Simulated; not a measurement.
in.yaml

```yaml
crystal:
  periodic: [false, false, false]
  atoms:
    - {symbol: C, position_ang: [0.000000, 0.000000, 1.069273]}
    - {symbol: P, position_ang: [0.000000, 0.000000, -0.479383]}
    - {symbol: Ge, position_ang: [0.000000, 0.000000, -2.729648]}
    - {symbol: H, position_ang: [0.000000, 0.000000, 2.139758]}
basis:
  gaussian: {orbitals: cc-pVDZ, point_charges: [{charge: 0.50, position_ang: [3.964, -0.234, 0.268]}]}
total_charge: 1
magnetization: {spin_polarized: false, initial_magnetization: 3}
correlation: {active_space: {ras: {orbitals: [5, 3, 36], electrons: 13, max_holes: 2, max_particles: 2}, fixed_orbitals: true}}
output: {forces: true}
```

```sh
$ dft run in.yaml --threads 1 --pin off --events-out ev --progress --plain --max-ram 2393MiB
```

Output:

```
698 factors; integrals over basis functions are off by at most 1.2e-3 eV
mean field evaluation 1: about -66763.3243 eV, gradient 4.3e1 eV
mean field evaluation 2: about -66763.3311 eV, gradient 4.3e1 eV
mean field evaluation 4: about -66774.6848 eV, gradient 2.1e1 eV
mean field evaluation 8: about -66777.1902 eV, gradient 4.8e-1 eV
mean field evaluation 16: about -66777.2384 eV, gradient 1.1e-4 eV
mean field evaluation 32: about -66777.2368 eV, gradient 9.8e-2 eV
mean field evaluation 64: about -66777.1502 eV, gradient 4.3e-3 eV
mean field evaluation 96: about -66771.8320 eV, gradient 8.2e0 eV
mean field evaluation 128: about -66774.6759 eV, gradient 2.1e1 eV
mean field -66777.23838701 eV, -2454.0182474846 hartree, gradient 3.3e-6 eV, S^2 3.750000; 11 other end points of the search recorded, 0 dependent functions left out
reference -66777.23838701 eV, -2454.0182474846 hartree; 28, 25 occupied and 36, 39 virtual orbitals, 698 factors
state -66784.55724973 eV, -2454.2872107288 hartree
the calculation of the forces begins
Total energy: -66784.55724973 eV, -2454.2872107288 hartree
Atom 0 at     0.000000     0.000000     1.069273 Å, force     0.057039    -0.003367     4.419602 eV/Å
Atom 1 at     0.000000     0.000000    -0.479383 Å, force    -0.155871     0.009201    -4.180551 eV/Å
Atom 2 at     0.000000     0.000000    -2.729648 Å, force    -0.079893     0.004716    -0.907963 eV/Å
Atom 3 at     0.000000     0.000000     2.139758 Å, force    -0.081212     0.004794     0.605924 eV/Å
Dipole moment:    -0.106887     0.006310     0.452513 e Å
```

Natural occupations: 1.9767 1.9714 1.9665 1.9432 1.9400 0.9944 0.9890 0.9795 0.0518 0.0340 0.0314 0.0167 0.0125 0.0100 0.0089 0.0076 0.0073 0.0062 0.0053 0.0045 0.0044 0.0039 0.0039 0.0039.

Forces (eV/Å):
```
C    0.057 -0.003  4.420
P   -0.156  0.009 -4.181
Ge  -0.080  0.005 -0.908
H   -0.081  0.005  0.606
```

Ran on 1 thread of Arm Neoverse V2, shared host: 38 s wall, 0.28 GiB peak host memory.
